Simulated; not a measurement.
Reaction (substitution at a C–F bond): `C=C(F)CF` + NH₃ → `C=C(N)CF` + H–F

Isolated molecules relaxed with PBE0-D4/def2-TZVP; ΔE leaves out vibrations. CCSD(T)/CBS is the MP2 limit (def2-TZVPP, def2-QZVPP) plus CCSD(T) − MP2 in def2-TZVPP, frozen cores. This one scheme is used for every species. DFT in def2-TZVPP. B3LYP here is the variant with VWN-RPA as its local correlation; programs differ in this. One conformer a species, not always the lowest.

`C=C(F)CF`:

Cartesian coordinates in Å:
```
C 1.185 0.701 0.299
C -0.084 0.357 0.367
F -0.936 0.960 1.211
C -0.798 -0.693 -0.413
F 0.056 -1.323 -1.280
H 1.835 0.188 -0.395
H 1.582 1.487 0.926
H -1.224 -1.437 0.269
H -1.616 -0.240 -0.984
```

NH₃:

```xyz
4

N    -0.205   -0.124   -0.149
H    -0.328    0.880   -0.102
H    -0.174   -0.463    0.805
H     0.707   -0.293   -0.554
```

`C=C(N)CF`:

Cartesian coordinates in Å:
```
C -1.200 -0.890 -0.075
C -0.124 -0.132 0.153
N 0.590 -0.080 1.335
C 0.338 0.863 -0.862
F 1.716 0.776 -1.033
H -1.596 -1.563 0.677
H -1.724 -0.827 -1.018
H 1.565 0.148 1.217
H 0.449 -0.860 1.956
H 0.126 1.882 -0.524
H -0.139 0.684 -1.826
```

H–F:

```xyz
2

F    -0.454   -0.074    0.014
H     0.454    0.074   -0.014
```

```
             level  ΔE (kcal/mol)
            PBE-D4           -8.1
          B3LYP-D4           -7.3
            r2SCAN           -6.8
    MP2/def2-TZVPP          -10.6
CCSD(T)/def2-TZVPP           -8.1
     HF/def2-QZVPP           -4.3
    MP2/def2-QZVPP          -11.1
     MP2/CBS(def2)          -11.5
```

(1) What does CCSD(T)/CBS give? (An estimate is asked.)

Largest T1 diagnostic among the species: 0.012.

Results:

(1) The calculation gave: -8.9 kcal/mol. The listed levels differ from it by 0.8, 1.6, 2.1, -1.7, 0.8, 4.6, -2.2, -2.6 kcal/mol.

The D4 term adds −1.5 kcal/mol with B3LYP and −0.8 kcal/mol with PBE0; it sums over pairs of atoms, weighted by their polarisabilities, and B3LYP, whose exchange is more repulsive, gets the larger term. In def2-TZVPP, CCSD(T) changes the Hartree–Fock value by −3.8 kcal/mol (the triples alone add −0.5 kcal/mol) and MP2 changes it by −6.3 kcal/mol.

CCSD(T)/CBS has its own doubt, a few kJ/mol and more with outer-core shells, so smaller differences from it don't rank the levels.

Wall times of runs on species here (2 to 11 atoms): PBE0-D4/def2-TZVPP single point (4 runs), 0.15 to 3 s each on 2 to 4 threads; PBE-D4/def2-TZVPP single point (4 runs), 0.2 to 2.8 s each on 2 to 4 threads; CCSD(T)/def2-QZVPP single point (2 runs), 0.75 to 10 s each on 2 threads; PBE0-D4/def2-TZVP vibrational analysis (3 runs), 1.2 s to 2.2 min each on 2 threads; MP2/def2-QZVPP single point (2 runs), 19 to 24 s each on 2 to 4 threads; CCSD(T)/def2-TZVPP single point (4 runs), 0.25 s to 2.6 min each on 2 to 4 threads. They ran on AMD EPYC 7R13 or Arm Neoverse V1 (where recorded). Some hosts were shared with other jobs. The program was a development build.
